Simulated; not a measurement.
`C=CCN` + `[OH]`• → `C=CC[NH]`• + H₂O  (hydrogen abstraction from the N–H bond)

Gas-phase electronic energies from the program, PBE0-D4/def2-TZVP geometries. CBS: MP2 limit from def2 TZ/QZ plus the TZ coupled-cluster correction, frozen cores. This one scheme is used for every species. Functionals use def2-TZVPP. Open shells (•) are unrestricted, without spin–orbit coupling. Each species was taken in one conformer, which may not be the lowest.

`C=CCN`:

Cartesian coordinates in Å:
```
C -0.435 -1.787 0.287
C 0.128 -0.609 0.508
C -0.311 0.679 -0.106
N 0.796 1.325 -0.805
H -0.084 -2.687 0.779
H -1.271 -1.893 -0.397
H 0.969 -0.543 1.197
H -0.748 1.308 0.688
H -1.108 0.480 -0.828
H 0.505 2.227 -1.162
H 1.560 1.499 -0.163
```

`[OH]`•:

```xyz
2

O    -0.310   -0.374   -0.035
H     0.310    0.374    0.035
```

`C=CC[NH]`•:

```xyz
10

C     0.149   -1.667   -0.218
C     0.567   -0.411   -0.240
C    -0.312    0.774   -0.009
N     0.280    1.720    0.890
H    -0.888   -1.915   -0.010
H     0.822   -2.494   -0.406
H     1.612   -0.183   -0.436
H    -0.490    1.290   -0.972
H    -1.311    0.452    0.325
H    -0.429    2.436    1.077
```

H₂O:

Z-matrix (Å, degrees):
```
O
H 1 0.960
H 1 0.960 2 105.1
```

Is it downhill or uphill in electronic energy at CCSD(T)/CBS, and by how much? (Estimate.)

The program gave: Downhill: ΔE = -0.81 eV.

What do these levels give: PBE-D4, BLYP-D4, r2SCAN-D4, PBE0-D4, BHLYP-D4, B2PLYP, r2SCAN, LC-ωPBE, RPA@PBE/def2-TZVPP, CCSD(T)/def2-SVP, CCSD(T)/def2-TZVPP, SCS-MP2/def2-QZVPP? (An estimate is asked.)

Computed: PBE-D4 -0.91, BLYP-D4 -0.88, r2SCAN-D4 -0.87, PBE0-D4 -0.79, BHLYP-D4 -0.68, B2PLYP -0.79, r2SCAN -0.87, LC-ωPBE -0.80, RPA@PBE/def2-TZVPP -0.61, CCSD(T)/def2-SVP -0.63, CCSD(T)/def2-TZVPP -0.76, SCS-MP2/def2-QZVPP -0.75 eV.

What do rigid-rotor, harmonic-oscillator terms from PBE0-D4/def2-TZVP frequencies (298.15 K, 1 bar) make of the CCSD(T)/CBS value? (Estimate.)

Computed: ΔZPE = -0.06 eV, ΔH = -0.86 eV, ΔS = 5 J/(mol·K), ΔG = -0.87 eV. Open shells count their whole term as degenerate.

Largest T1 diagnostic among the species: 0.015.

From r2SCAN to r2SCAN0 (25 % exact exchange), in def2-TZVPP and without D4, ΔE moves by +0.09 eV. Leaving LDA and LC-ωPBE aside and taking each functional with its dispersion term where it has one, the values spread over 0.23 eV, from PBE-D4 to BHLYP-D4. LDA lies −0.17 eV from PBE without D4.

Wall-clock times of runs on species here (2 to 11 atoms): BLYP-D4/def2-TZVPP single point (4 runs), 0.2 to 1.5 s each on 2 to 4 threads; PBE0-D4/def2-TZVPP single point (4 runs), 0.2 to 3.1 s each on 2 to 4 threads; BHLYP-D4/def2-TZVPP single point (4 runs), 0.25 to 2.4 s each on 2 to 4 threads; CCSD(T)/def2-QZVPP single point (2 runs), 1.4 to 2.7 s each on 2 threads; MP2/def2-QZVPP single point (2 runs), 16 to 21 s each on 2 to 4 threads; PBE0-D4/def2-TZVP vibrational analysis (4 runs), 0.8 to 86 s each on 2 to 4 threads. They ran on AMD EPYC 7R13 or Intel Xeon Platinum 8488C (where recorded). Some hosts were shared, and the program was a development build.
